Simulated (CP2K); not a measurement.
# C4H8 (cyclobutane) at PM3

What is the vertical singlet–triplet gap of C4H8 (cyclobutane) at PM3? 

Program for the calculation: CP2K 2026.2.

9 further runs of the same task are left out: 5 that didn't finish, 4 set aside as unsound or not needed.

## (1) Starting point

C4H8 has 12 atoms, charge 0, and is taken as a singlet. SMILES: `C1CCC1`. Geometry: relaxed at PBE0-D4/def2-TZVP.

Bond lengths: C1–C2 1.541 Å, C2–C3 1.541 Å, C1–C4 1.541 Å, C3–C4 1.541 Å, C1–H5 1.093 Å, C1–H6 1.091 Å, C2–H7 1.093 Å, C2–H8 1.091 Å, C3–H9 1.093 Å, C3–H10 1.091 Å, C4–H11 1.093 Å, C4–H12 1.091 Å. Some angles: C1–C2–C3 88.3°, C2–C1–C4 88.3°, C2–C3–C4 88.3°, C1–C4–C3 88.3°, C1–C2–H7 111.3°, C1–C2–H8 118.1°, C3–C2–H7 111.3°, C3–C2–H8 118.1°, C2–C1–H5 111.3°, C2–C1–H6 118.1°.

## (2) A single-point energy at PM3

Contents of calc.inp:

```
&global
    project_name calc
    run_type ENERGY
    print_level MEDIUM
&end global
&force_eval
    method Quickstep
    &dft
        &qs
            method PM3
            eps_default 1.0E-10
            &se
                &coulomb
                    cutoff [angstrom] 50
                    rc_range [angstrom] 0
                &end coulomb
                &exchange
                    cutoff [angstrom] 50
                    rc_range [angstrom] 0
                &end exchange
            &end se
        &end qs
        &poisson
            periodic NONE
            poisson_solver ANALYTIC
        &end poisson
        &scf
            scf_guess ATOMIC
            eps_scf 1.0E-06
            max_scf 150
            &diagonalization
                algorithm STANDARD
            &end diagonalization
            &mixing
                method DIRECT_P_MIXING
                alpha 0.4
            &end mixing
        &end scf
        &print
            &moments
                periodic F
                reference COM
                max_moment 1
            &end moments
            &mo ON
                energies T
                occupation_numbers T
                ndigits 6
                &each
                    qs_scf 0
                &end each
                add_last NUMERIC
            &end mo
            &hirshfeld OFF
            &end hirshfeld
        &end print
    &end dft
    &subsys
        &cell
            abc 15.5 14.9 15.4
            periodic NONE
        &end cell
        &coord
            C      6.979800     7.926600     7.351550
            C      7.538300     7.976800     8.786950
            C      8.909000     7.560300     8.219150
            C      8.180200     7.041100     6.964550
            H      7.037300     8.905400     6.869350
            H      5.975900     7.525300     7.203950
            H      7.109200     7.186200     9.407250
            H      7.472300     8.919900     9.331950
            H      9.524100     8.433100     7.987750
            H      9.510700     6.854100     8.793750
            H      7.936700     5.980100     7.058050
            H      8.648500     7.205500     5.992750
        &end coord
    &end subsys
&end force_eval
```

On the command line:

```
OMP_NUM_THREADS=1 cp2k.psmp calc.inp > calc.out
```

Standard output:

```text
CP2K| version string:                                       CP2K version 2026.2
[...]
 GLOBAL| Method name                                                        CP2K
[...]
 GLOBAL| Run type                                                         ENERGY
[...]
                             - Atoms:                                         12
[...]
                             - Spherical basis functions:                     24
[...]
 Number of electrons:                                                         24
[...]
     1 P_Mix/Diag. 0.40E+00    0.0     0.80856897       -14.4870944490 -1.45E+01
[...]
    15 DIIS/Diag.  0.44E-07    0.0     0.00000005       -21.9447009324 -1.38E-11
  *** SCF run converged in    15 steps ***
  Core-core repulsion energy [eV]:                           1644.78358062722396
  Core Hamiltonian energy [eV]:                              -876.80802045456664
  Two-electron integral energy [eV]:                        -2730.24248172306579
  Electronic energy [eV]:                                   -2241.92926131609966
  Total energy [eV]:                                         -597.14568068887559
  Atomic reference energy [eV]:                               597.22305178593263
  Heat of formation [kcal/mol]:                                 1.78422002585480
[...]
 SE_DIPOLE| Moment [Debye]         -0.00000654       0.00000282      -0.00002051
 SE_DIPOLE| Derivative [a.u.]       0.00000000       0.00000000       0.00000000
 ENERGY| Total FORCE_EVAL ( QS ) energy [hartree]            -21.944700932400380
[...]
```

Run time: 0.26 s. Hardware: 1 thread of Arm Neoverse V1, shared host.

## (3) The triplet, same level

Contents of qs.inp:

```
&FORCE_EVAL
   METHOD QUICKSTEP
   &DFT
      CHARGE 0
      MULTIPLICITY 3
      SPIN_POLARIZED T
      ! Quickstep
      &QS
         METHOD PM3
         EPS_DEFAULT 1.0E-10
         &SE
            &COULOMB
               CUTOFF [angstrom] 50
               RC_RANGE [angstrom] 0
            &END COULOMB
            &EXCHANGE
               CUTOFF [angstrom] 50
               RC_RANGE [angstrom] 0
            &END EXCHANGE
         &END SE
      &END QS
      &POISSON
         PERIODIC NONE
         POISSON_SOLVER ANALYTIC
      &END POISSON
      ! SCF settings
      &SCF
         SCF_GUESS ATOMIC
         EPS_SCF 1.0E-06
         MAX_SCF 150
         &DIAGONALIZATION
            ALGORITHM STANDARD
         &END DIAGONALIZATION
         &MIXING
            METHOD DIRECT_P_MIXING
            ALPHA 0.4
         &END MIXING
      &END SCF
      ! extra output
      &PRINT
         &MOMENTS
            PERIODIC F
            REFERENCE COM
            MAX_MOMENT 1
         &END MOMENTS
         &MO ON
            ENERGIES T
            OCCUPATION_NUMBERS T
            NDIGITS 6
            &EACH
               QS_SCF 0
            &END EACH
            ADD_LAST NUMERIC
         &END MO
         &HIRSHFELD OFF
         &END HIRSHFELD
      &END PRINT
   &END DFT
   &SUBSYS
      &CELL
         ABC [angstrom] 15.5 14.9 15.4
         PERIODIC NONE
      &END CELL
      &COORD
         C      6.979800     7.926600     7.351550
         C      7.538300     7.976800     8.786950
         C      8.909000     7.560300     8.219150
         C      8.180200     7.041100     6.964550
         H      7.037300     8.905400     6.869350
         H      5.975900     7.525300     7.203950
         H      7.109200     7.186200     9.407250
         H      7.472300     8.919900     9.331950
         H      9.524100     8.433100     7.987750
         H      9.510700     6.854100     8.793750
         H      7.936700     5.980100     7.058050
         H      8.648500     7.205500     5.992750
      &END COORD
   &END SUBSYS
&END FORCE_EVAL
&GLOBAL
   PROJECT_NAME qs
   RUN_TYPE ENERGY
   PRINT_LEVEL MEDIUM
&END GLOBAL
```

On the command line:

```
OMP_NUM_THREADS=1 cp2k.psmp -i qs.inp -o qs.out
```

Standard output:

```text
CP2K| version string:                                       CP2K version 2026.2
[...]
 GLOBAL| Method name                                                        CP2K
[...]
 GLOBAL| Run type                                                         ENERGY
[...]
                             - Atoms:                                         12
[...]
                             - Spherical basis functions:                     24
[...]
 Number of electrons:                                                         13
[...]
     1 P_Mix/Diag. 0.40E+00    0.0     0.42278080       -14.4870944490 -1.45E+01
[...]
   138 DIIS/Diag.  0.19E-05    0.0     0.00000069       -21.6484630099 -5.43E-10
  *** SCF run converged in   138 steps ***
  Core-core repulsion energy [eV]:                           1644.78358062722396
  Core Hamiltonian energy [eV]:                              -877.54137271005902
  Two-electron integral energy [eV]:                        -2712.65368956702650
  Electronic energy [eV]:                                   -2233.86821749357250
  Total energy [eV]:                                         -589.08463686634832
  Atomic reference energy [eV]:                               597.22305178593263
  Heat of formation [kcal/mol]:                               187.67632139847461
[...]
 SE_DIPOLE| Moment [Debye]          0.00103437      -0.00054706      -0.00063909
 SE_DIPOLE| Derivative [a.u.]       0.00000000       0.00000000       0.00000000
 ENERGY| Total FORCE_EVAL ( QS ) energy [hartree]            -21.648463009881603
[...]
```

Wall time 0.56 s (1 thread of Arm Neoverse V1, shared host).

## (4) Outcome

At PM3:

| quantity | value |
| --- | --- |
| singlet: total energy | -21.94470 Eh |
| singlet: dipole moment | 0.00 D |
| singlet: HOMO energy | -11.23 eV |
| singlet: heat of formation | 1.8 kcal/mol |
| triplet: total energy | -21.64846 Eh |
| triplet: dipole moment | 0.00 D |
| triplet: HOMO energy (highest over α and β) | -3.35 eV |
| triplet: heat of formation | 187.7 kcal/mol |
| vertical energy of the triplet above the singlet | 8.061 eV |

**Reading.** At this shape the triplet lies 8.06 eV (778 kJ/mol) above the singlet.
